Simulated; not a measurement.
Gas-phase electronic energies from the program, PBE0-D4/def2-TZVP geometries. CBS: MP2 limit from def2 TZ/QZ plus the TZ coupled-cluster correction, frozen cores. This one scheme is used for every species. Functionals use def2-TZVPP. B3LYP here is the variant with VWN-RPA as its local correlation; programs differ in this. One conformer a species, not always the lowest.

`OC(F)(F)F` + H₂ → `OC(F)F` + H–F  (hydrogenolysis of a C–F bond)

`OC(F)(F)F`:

```xyz
6

O    -0.599    0.736    0.537
C     0.104   -0.281    0.020
F    -0.378   -0.682   -1.164
F     0.052   -1.297    0.861
F     1.389    0.041   -0.182
H    -0.567    1.483   -0.072
```

H₂:

Cartesian coordinates in Å:
```
H -0.242 0.280 0.044
H 0.242 -0.280 -0.044
```

`OC(F)F`:

Cartesian coordinates in Å:
```
O -0.770 0.217 0.739
C 0.261 -0.216 -0.010
F 1.112 0.794 -0.312
F -0.163 -0.707 -1.200
H -1.241 0.905 0.252
H 0.800 -0.994 0.532
```

H–F:

Cartesian coordinates in Å:
```
F -0.029 0.318 0.331
H 0.029 -0.318 -0.331
```

Q: Is it downhill or uphill in electronic energy at CCSD(T)/CBS, and by how much? (Estimate.)

A: the program gave: Downhill: ΔE = -58.5 kJ/mol.

Q: What do these levels give: revPBE-D4, B3LYP-D4, PBE-QIDH, PBE, r2SCAN, CCSD(T)/def2-TZVPP? (Estimate.)

A: The calculation gave: revPBE-D4 -47.4, B3LYP-D4 -51.0, PBE-QIDH -50.7, PBE -48.9, r2SCAN -37.2, CCSD(T)/def2-TZVPP -52.6 kJ/mol.

Largest T1 diagnostic among the species: 0.012.

In def2-TZVPP, CCSD(T) changes the Hartree–Fock value by −4.9 kJ/mol (the triples alone add +2.2 kJ/mol) and MP2 changes it by −8.9 kJ/mol. At CCSD(T), def2-SVP lies +34.0 kJ/mol from the extrapolated value and def2-TZVPP +5.9 kJ/mol. From r2SCAN to r2SCAN0 (25 % exact exchange), in def2-TZVPP and without D4, ΔE moves by −4.1 kJ/mol.

Wall-clock times of runs on species here (2 to 6 atoms): revPBE-D4/def2-TZVPP single point (4 runs), 0.1 to 1.3 s each; CCSD(T)/def2-SVP single point (4 runs), 0.1 to 2.5 s each; PBE-D4/def2-TZVPP single point (4 runs), 0.1 to 1.4 s each; B3LYP-D4/def2-TZVPP single point (4 runs), 0.1 to 2.4 s each; CCSD(T)/def2-TZVPP single point (4 runs), 0.1 to 26 s each; PBE0-D4/def2-TZVP vibrational analysis (4 runs), 0.15 to 60 s each. They ran on 2 threads (processor not recorded). The program was a development build.
